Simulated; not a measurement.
Candidate structures of SiO₂, relaxed level by level: SiO2 (Imma, No. 74, 12 atoms in the cell; start mp-600000; a measured phase of this formula has another space group); SiO2 (P4₃2₁2, No. 96, 36 atoms in the cell; start mp-559872); quartz-high SiO2 (high-temperature phase); α-quartz (SiO2). Levels: r²SCAN (plane waves, PAW), r²SCAN+rVV10 (PAW).

Rank the structures in energy at 0 K, level by level.

Lowest: r²SCAN, α-quartz (SiO2); r²SCAN+rVV10, α-quartz (SiO2). Energies above the lowest of these candidates, meV/atom:

| structure | r²SCAN | r²SCAN+rVV10 |
|---|---|---|
| α-quartz (SiO2) | 0 | 0 |
| quartz-high SiO2 (high-temperature phase) | 10 | 19 |
| SiO2 (P4₃2₁2, No. 96, 36 atoms in the cell; start mp-559872) | 11 | 17 |
| SiO2 (Imma, No. 74, 12 atoms in the cell; start mp-600000; a measured phase of this formula has another space group) | 21 | 47 |

All these levels agree on the lowest structure. At both levels, high quartz and the P4₃2₁2 structure are too close to rank.

Started from a measured cell: quartz-high SiO2 (high-temperature phase). α-quartz started from a generated prototype cell.

Static-lattice energies; other structures than these can lie lower.

Note: symmetry holds high quartz in the static calculation, where it need not be a minimum. Note: the relaxations of the Imma and P4₃2₁2 structures could not lower the start's symmetry, so either cell can be a saddle point above a distorted one.

A start named mp-… is a Materials Project structure, which need not be a measured phase.
